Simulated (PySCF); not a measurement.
Gas-phase reaction: 5 CHF2 + 3 CH3 → 4 CH3F + 2 C2HF3

Energies from PySCF (xtb for GFN2), thermal terms from the rigid-rotor harmonic-oscillator model, ideal gas at 1 bar. † marks an energy on the PBE0/def2-TZVP geometry and frequencies; other levels use their own. CCSD(T) freezes the core. 6-31G* has spherical d functions here. Open shells (unrestricted): CHF2 (multiplicity 2), CH3 (multiplicity 2); the rest are closed-shell singlets. GFN2 has no spin-polarisation term. B3LYP is the form with VWN-RPA correlation. CHF2: computed as isolated molecules; such fragments, hydroxides, amides, oligomers or adducts are transient or little studied in the gas. CCSD(T) isn't extrapolated to the basis-set limit; its ΔH°(298 K) is -1095.6 kJ in def2-SVP and -1127.9 kJ in def2-TZVPP. The harmonic model lacks anharmonicity and excited electronic states, which grow with temperature; levels with a mode under 35 cm⁻¹ are left out.

ΔH° and ΔS° at 298 K: B3LYP/6-31G* -1090 kJ, -392 J/K; CCSD(T)/def2-TZVPP† -1128 kJ, -390 J/K; GFN2-xTB -1665 kJ, -390 J/K.

Task: With the heat capacities included, give log10 K (1 bar) at 500, 1200, 1600, 2000, 2500 K from B3LYP/6-31G*, CCSD(T)/def2-TZVPP†, GFN2-xTB.

Result: 
| T (K) | B3LYP/6-31G* | CCSD(T)/def2-TZVPP† | GFN2-xTB |
|---|---|---|---|
| 500 | 93.2 | 97.2 | 153.4 |
| 1200 | 26.2 | 28.0 | 51.2 |
| 1600 | 14.3 | 15.7 | 33.1 |
| 2000 | 7.2 | 8.3 | 22.2 |
| 2500 | 1.6 | 2.5 | 13.6 |
